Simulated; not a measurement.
A run for the program: R-CCSD(T)/cc-pV(T+d)Z on PH3 (SMILES P), a point of a bond scan (R = 1.419 Å). Files ending in .json are basis or fitting sets from the Basis Set Exchange.

Input:
```yaml
crystal:
  periodic: [false, false, false]
  atoms:
    - {symbol: P, position_ang: [-0.00103210, 0.00010287, 0.12823017]}
    - {symbol: H, position_ang: [-0.48091308, 1.08787901, -0.64593633]}
    - {symbol: H, position_ang: [1.19074613, -0.12373938, -0.63150938]}
    - {symbol: H, position_ang: [-0.69435148, -0.96568273, -0.64600679]}
basis:
  gaussian:
    orbitals: cc-pV_T+d_Z.json
    pivot_positions_ang: [[-0.00103210, 0.00010287, 0.12823017], [-0.48091308, 1.08787901, -0.64593633], [1.19074613, -0.12373938, -0.63150938], [-0.69435148, -0.96568273, -0.64600679]]
magnetization: {spin_polarized: false}
correlation: {method: ccsd_t, electrons: outside_noble_gas}
scf: {lower_state_search: off}
output: {orbitals: {seedname: ./end}}
```

Program output:

```
WARN dft: RAYON_NUM_THREADS=2 ignored (pool sized by the plan → 2); use --threads N
Functional definition: HF
these checks for a lower state are left out or cut short: stability, starts, cluster_reference, orbital_swaps, neighbouring_geometries, increment
integrals: 0.06 GiB planned
514 factors; integrals over basis functions are off by at most 3.6e-4 eV
mean field: 0.11 GiB planned
mean field evaluation 1: about -9319.0358 eV, gradient 9.6e0 eV
mean field evaluation 2: about -9319.0359 eV, gradient 9.6e0 eV
mean field evaluation 4: about -9319.6191 eV, gradient 9.8e-1 eV
mean field evaluation 8: about -9319.6264 eV, gradient 5.7e-6 eV
mean field -9319.62640244 eV, -342.4899532201 hartree, gradient 1.7e-6 eV, S^2 0.000000; 0 other end points of the search recorded, 0 dependent functions left out
5 core orbitals not correlated
reference -9319.62640244 eV, -342.4899532201 hartree; 4, 4 occupied and 72, 72 virtual orbitals, 514 factors
second order -4.62734820 eV of doubles, -0.00000000 eV of singles
coupled cluster: 0.16 GiB planned
cycle   1  -5.18705208 eV  change   -5.6e-1 eV  update   5.7e-2
cycle   2  -5.39335774 eV  change   -2.1e-1 eV  update   2.0e-2
cycle   3  -5.40469670 eV  change   -1.1e-2 eV  update   5.2e-3
cycle   4  -5.40288664 eV  change    1.8e-3 eV  update   1.6e-3
cycle   5  -5.40245537 eV  change    4.3e-4 eV  update   4.5e-4
cycle   6  -5.40249254 eV  change   -3.7e-5 eV  update   1.2e-4
cycle   7  -5.40250732 eV  change   -1.5e-5 eV  update   3.3e-5
cycle   8  -5.40250382 eV  change    3.5e-6 eV  update   9.6e-6
perturbative correction -0.18239784 eV, -0.0067029968 hartree
Total energy: -9325.21130409 eV, -342.6951945702 hartree
Checks for a lower state left out: stability, starts, cluster_reference, orbital_swaps, neighbouring_geometries, increment
```

Self-consistency was reached.

Cost: roughly 1.9 core-seconds.
